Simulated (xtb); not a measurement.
C₄H₃S, charge +1, singlet, at a GFN2-xTB geometry of the parent state (a state made from the parent by changing its charge).

Input for xtb:
```
$ xtb mol.xyz --gfn 0 --chrg 1 --uhf 0 --json

# file mol.xyz
8

S     -0.00537468    -0.04815724     1.21841919
C      0.01986202     1.30772605    -0.16320033
C     -0.01696070    -1.17565525    -0.08708173
C      0.01720962     0.81295480    -1.37105401
C     -0.00405720    -0.62093181    -1.32562868
H      0.03299419     2.30566269     0.24093354
H     -0.03341327    -2.22952851     0.16092592
H     -0.00990838    -1.25018105    -2.21477794
```

Task: What is the computed partial charges in atom order (xtb with GFN0-xTB)?

Result: S1 0.29, C2 -0.06, C3 -0.12, C4 0.13, C5 0.03, H6 0.25, H7 0.26, H8 0.23

Task: Estimate the HOMO-LUMO gap that GFN0-xTB returns for this input.

Result: 0.27 eV

Task: What is the computed total energy (GFN0-xTB)?

Result: -11.449764 Ha
